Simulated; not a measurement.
System: rock-salt YN. Method: PBE (plane waves, PAW).

Numerical settings: plane-wave cutoff 520 eV, 24×24×24 k mesh, scalar-relativistic PAW data made under PBE.

The cell has the measured lattice: a = b = c = 4.8770 Å, α = β = γ = 90.00°.

**Question.** Predict the Voigt–Reuss–Hill bulk modulus, elastic constant C44, Poisson ratio, elastic constant C11 and elastic constant C12.

**Answer.** 
- Voigt–Reuss–Hill bulk modulus = 171 GPa
- elastic constant C44 = 125 GPa
- Poisson ratio = 0.205
- elastic constant C11 = 341 GPa
- elastic constant C12 = 86.3 GPa

Note: the cell isn't this level's own, so it is under some stress, which shifts stiffness and frequencies.

Elastic constants are with the ions relaxed.

The computed numbers hold no vibrational or temperature effects.

The result took very roughly 6 core-minutes.
